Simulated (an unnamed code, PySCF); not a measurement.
Process, species as SMILES: c1ccoc1 + 4 C (CH4) + O (H2O) -> 2 C=C (C2H4) + CC (C2H6) [ethane] + 2 CO (CH4O)
Each molecule is optimised on its own at B3LYP-D3(BJ)/def2-TZVP (unnamed code). Unstable Hartree-Fock reference: c1ccoc1.

Property: bond separation energy (enthalpy at 298 K, with B3LYP-D3(BJ) rigid-rotor harmonic-oscillator terms from PySCF), in kcal/mol. Correlated levels leave the core frozen unless marked. Spin-orbit coupling is left out. No relativistic terms. CBS marks a two-point X^-3 extrapolation of the correlation energy; Hartree-Fock from the larger set. [CCSD(T)-MP2]/basis is that difference in the basis named.

From measured enthalpies of formation at 298 K: 46.5 kcal/mol (c1ccoc1 -8.3, G2/97 table; C (CH4) -17.8, ATcT 1.112; C=C (C2H4) 12.6, ATcT 1.112; CC (C2H6) -20.0, ATcT 1.112; CO (CH4O) -48.0, ATcT 1.112; O (H2O) -57.8, ATcT 1.112). It holds spin-orbit effects, which the calculations lack, and core correlation, which the frozen-core levels lack. This is an older compilation, not checked against later work.

```json
[
 {"level": "HF/cc-pVDZ", "program": "unnamed code", "bond separation energy (kcal/mol)": "36.2", "error against measurement": "-10.3"},
 {"level": "PBE0/def2-TZVPD", "program": "unnamed code", "bond separation energy (kcal/mol)": "48.0", "error against measurement": "1.5"},
 {"level": "TPSSh-D3(BJ)/def2-TZVPD", "program": "PySCF + dftd3", "bond separation energy (kcal/mol)": "47.0", "error against measurement": "0.5"},
 {"level": "TPSSh-D4/def2-TZVPD", "program": "PySCF + dftd4", "bond separation energy (kcal/mol)": "47.6", "error against measurement": "1.1"},
 {"level": "r2SCAN0-D4/def2-TZVPD", "program": "unnamed code + dftd4", "bond separation energy (kcal/mol)": "48.9", "error against measurement": "2.4"},
 {"level": "LC-wPBE-D4/def2-TZVPD", "program": "unnamed code + dftd4", "bond separation energy (kcal/mol)": "48.9", "error against measurement": "2.4"},
 {"level": "MP2/cc-pVDZ", "program": "unnamed code", "bond separation energy (kcal/mol)": "52.8", "error against measurement": "6.3"},
 {"level": "SCS-MP2/6-31G*", "program": "unnamed code", "bond separation energy (kcal/mol)": "49.3", "error against measurement": "2.8"},
 {"level": "CCSD(T)/6-31G*", "program": "unnamed code", "bond separation energy (kcal/mol)": "46.8", "error against measurement": "0.3"},
 {"level": "RI-MP2/CBS(cc-pVTZ,cc-pVQZ)+[CCSD(T)-MP2]/cc-pVTZ", "program": "unnamed code", "bond separation energy (kcal/mol)": "45.3", "error against measurement": "-1.2"}
]
```
